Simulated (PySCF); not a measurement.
# NaF (SMILES [F][Na]): HF/3-21G

Aim: the vertical ionisation energy of NaF at HF/3-21G, from 2 runs. Input form: a Python script.

The calculation is run with PySCF 2.14.0.

4 further runs of the same task are left out: 4 set aside as unsound or not needed. Runs told in other sessions of the task aren't counted.

**1. Starting point**

NaF has 2 atoms, charge 0, and is taken as a singlet. As SMILES, `[F][Na]`. Geometry: relaxed at PBE0-D4/def2-TZVP.

Bond lengths: F1–Na2 1.922 Å.

**2. A single-point energy at HF/3-21G**

calc.py reads:

```python
from pyscf import gto

molecule = gto.M(
    atom='''
F   -0.804100   0.240100  -0.422400
Na   0.833600  -0.300300   0.426500
''',
    max_memory=1860,
    verbose=3,
    basis='3-21g',
)

myscf = molecule.RHF()
myscf.conv_tol = 1e-10
myscf.kernel()
if not myscf.converged:
    myscf = myscf.newton().run(myscf.mo_coeff, myscf.mo_occ)

e_final = myscf.e_tot
print('E = %.10f Eh' % e_final)
```

The run is started by

```
OMP_NUM_THREADS=1 python calc.py
```

Output:

```text
converged SCF energy = -259.764783820414
E = -259.7647838204 Eh
```

Run time: 0.79 s. Hardware: 1 thread of Arm Neoverse V1, shared host; peak memory 0.11 GiB.

**3. The doublet cation, same level**

run.py reads:

```python
from pyscf import gto, scf

mol = gto.Mole()
mol.atom = '''
F       -0.804100       0.240100      -0.422400
Na       0.833600      -0.300300       0.426500
'''
mol.max_memory = 1860
mol.basis = '3-21g'
mol.charge = 1
mol.spin = 1
mol.verbose = 3
mol.build()

mf = scf.UHF(mol)
mf.conv_tol = 1e-10
mf.kernel()
if not mf.converged:
    mf = mf.newton().run(mf.mo_coeff, mf.mo_occ)

energy = mf.e_tot
print('E = %.10f Eh' % energy)
```

The run is started by

```
OMP_NUM_THREADS=1 python run.py
```

Output:

```text
converged SCF energy = -259.521084458039  <S^2> = 0.75065227  2S+1 = 2.0006522
E = -259.5210844580 Eh
```

It took 0.62 s on 1 thread of Arm Neoverse V1, shared host; peak memory 0.097 GiB.

**4. Results**

At HF/3-21G:

| quantity | value |
| --- | --- |
| singlet NaF: total energy | -259.76478 Eh |
| singlet NaF: dipole moment | 7.76 D |
| singlet NaF: HOMO energy | -9.79 eV |
| singlet NaF: LUMO energy | -0.19 eV |
| singlet NaF: HOMO–LUMO gap | 9.60 eV |
| doublet cation: total energy | -259.52108 Eh |
| doublet cation: HOMO energy (highest over α and β) | -24.98 eV |
| doublet cation: LUMO energy (lowest over α and β) | -4.84 eV |
| doublet cation: ⟨S²⟩ | 0.751 |
| vertical ionisation energy (to the doublet cation) | 6.631 eV |

Removing an electron at fixed nuclei costs 6.63 eV (153 kcal/mol). The negative HOMO energy of the first species, 9.79 eV, lies 3.16 eV above that difference.
